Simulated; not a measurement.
Reaction: H2O2 (hydrogen peroxide, SMILES OO) → 2 HO (SMILES [OH], doublet) (the O-O bond breaks)
Each species at its own B3LYP-D3(BJ)/def2-TZVP minimum.

Total energies in hartree. UHF or UKS for unpaired electrons; spin-orbit terms are left out. Cores are frozen in correlated methods. No relativity.

| species | HF/cc-pVTZ | CCSD(T)/cc-pVTZ | HF/cc-pVQZ | CCSD(T)/cc-pVQZ | CCSDT(Q)/cc-pVTZ |
|---|---|---|---|---|---|
| 1: H2O2 (hydrogen peroxide, SMILES OO) | -150.83573 | -151.35850 | -150.84801 | -151.40811 | -151.35976 |
| 2: HO (SMILES [OH], doublet) | -75.41896 | -75.63769 | -75.42557 | -75.66159 | -75.63817 |

Work out the bond dissociation energy (enthalpy at 298 K, B3LYP-D3(BJ) rigid-rotor harmonic-oscillator terms) in kcal/mol: take Hartree-Fock from cc-pVQZ, extrapolate the CCSD(T) correlation energy as X^-3 (X = 3, 4), and add CCSDT(Q) - CCSD(T) in cc-pVTZ. The further terms named in the bracket sum to -0.00714 hartree. 1 hartree = 627.51 kcal/mol.


Species 1: correlation (64·(-0.56010) - 27·(-0.52277))/37 = -0.58734; step -0.00126; E1 = -150.84801 + (-0.58734) + (-0.00126) = -151.43661
Species 2: correlation (64·(-0.23602) - 27·(-0.21873))/37 = -0.24864; step -0.00048; E2 = -75.42557 + (-0.24864) + (-0.00048) = -75.67469
-1·E1 +2·E2 -0.00714 = 0.08009 hartree = 50.3 kcal/mol.
